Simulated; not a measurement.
## HCB, singlet along the distance C2-H3

Starting geometry (PBE0/def2-TZVP stationary point for this spin, not checked as a minimum):

```xyz
3

B     0.0000    0.0844    0.7836
C     0.0000   -0.1210   -0.5840
H     0.0000    0.5359   -1.4452
```

From there H3 moves along the line of the two atoms named below, all else staying in place; atoms are numbered as listed. Energies are in kJ/mol, counted from the starting geometry at the same level.

Basis 6-31G. Only valence electrons are correlated (noble-gas cores frozen). Prefix R: restricted or restricted open-shell reference. Active spaces: valence = (8e, 9o) chosen from the atoms' valence shells.

Runs in a small pair space aren't shown, since their orbitals change along the scan.

Full CI is exact within this basis and frozen core; it isn't the basis-set limit.

```
distance C2-H3 (Å)  full CI  unpaired electrons (full CI)  error RHF  error RCCSD  error BCCD(T)  error RCCSDT(Q)  error RCCSDTQ  error MRCISD (valence space)
             0.860    149.6                          1.28      -14.9         -0.9            0.3             0.0*           0.0*                           0.0
             0.962     37.5                          1.26       -8.7         -0.6            0.2             0.0*           0.0*                           0.0
             1.083      0.0                          1.25        0.0         0.0*            0.0             0.0*           0.0*                           0.0
             1.203     16.4                          1.24       10.1         0.9*           -0.3            -0.1*           0.0*                           0.0
             1.324     58.0                          1.24       22.0         2.0*           -0.7            -0.2*           0.0*                           0.0
             1.507    136.0                          1.27       43.6         4.2*           -1.6            -0.7*           0.0*                          -0.1
             1.764    237.5                          1.38       83.3         8.7*           -4.0             -1.9           -0.1                          -0.3
             1.998    304.7                          1.65      130.5        15.0*           -8.9             -4.2           -0.2                          -0.5
             2.354    357.6                          2.33      218.4        29.6*         -25.1*            -8.2*          -0.7*                          -0.7
             2.969    379.0                          2.87      357.2        59.5*         -63.5*           -32.5*          -1.1*                          -1.0
             3.644    381.9                          2.95      449.2        70.9*         -92.3*          -166.8*          -0.7*                          -1.0
```

An asterisk marks runs whose energy the program itself flagged as in doubt.

Unpaired electrons are Σ n²(2−n)² over natural occupations. Errors are those of relative energies. In total energy the starting point itself misses full CI by: RHF 559.4, RCCSD 43.7, BCCD(T) 2.1, RCCSDT(Q) -2.5, RCCSDTQ 0.3, MRCISD (valence space) 3.0 kJ/mol.

Spread of the error over the points with a reference, to 3.644 Å (largest less smallest): MRCISD (valence space) 1.0, RCCSDTQ 1.1, RCCSD 71.8, BCCD(T) 92.7, RCCSDT(Q) 166.8, RHF 464.1 kJ/mol.

Going outwards, the relative energy of RHF first misses by more than 4.2 kJ/mol (1 kcal/mol) at 1.203 Å.

RCCSDT(Q) turns over: its perturbative term grows as the gap closes, and it ends 166.8 kJ/mol too low at 3.644 Å. BCCD(T) turns over: its perturbative term grows as the gap closes, and it ends 92.3 kJ/mol too low at 3.644 Å. RHF keeps both spins in the same orbitals, so it can't give open-shell fragments and ends 449.2 kJ/mol too high at 3.644 Å.

Run times: 275 timed runs behind this (inputs of 3 atoms) took 0.37 s to 2.3 min of wall time each (median 3.6 s), on one thread of Intel Xeon at 2.3 GHz. For example: BCCD(T)/6-31G (11 runs), 1 to 3 s each; PBE0/6-31G (22 runs), 0.37 to 4.4 s each; CCSD(T)/6-31G (22 runs), 1.4 to 8.7 s each; CCSDT(Q)/6-31G (22 runs), 1.6 to 15 s each; PBE/6-31G (11 runs), 3.6 to 9.6 s each; CCSDTQ/6-31G (22 runs), 8.5 s to 2.3 min each. Launch command: `dft run in.yaml --threads 1 --pin off --events-out ev --progress --plain --max-ram 1536MiB`. Each time covers all that its run computed. The hosts were shared, so the times are rough. The program was a development build.
